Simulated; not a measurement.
**Rock-salt SrSe**

Computed with PBE (PAW).

Run with plane-wave cutoff 500 eV, 4×6×1 k mesh (along the axes of the cell as run), gaussian smearing 0.02 eV, scalar-relativistic PAW data made under PBE.

Cell: relaxed at this level.

* **surface energy of the (110) face**: 0.72 J/m²
* **ionisation potential of the slab**: 4.16 eV

The slab of 16 atoms is relaxed and unreconstructed.

Computed values are for the static lattice.

The program is a first-principles code.
